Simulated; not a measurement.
1T (CdI2-type) HfTe2 was calculated with PBEsol (plane waves, PAW).

Numerical settings: plane-wave cutoff 520 eV, 18×18×8 k mesh (along the axes of the cell as run), Fermi–Dirac smearing 0.05 eV, scalar-relativistic PAW data made under PBE.

Properties against volume:

Shape and atoms are relaxed at each volume.

```csv
V (Å³/atom),P (GPa),c (Å),a (Å)
27.592,1.29,6.504,3.833
28.166,0.58,6.562,3.856
28.741,0.00,6.627,3.876
29.316,-0.44,6.703,3.892
29.891,-0.76,6.793,3.904
```

Note: the cell comes from a level without a dispersion term, which matters for the spacing of layers, chains or molecules; the relaxation could not lower the start's symmetry, so the cell can be a saddle point above a distorted one.
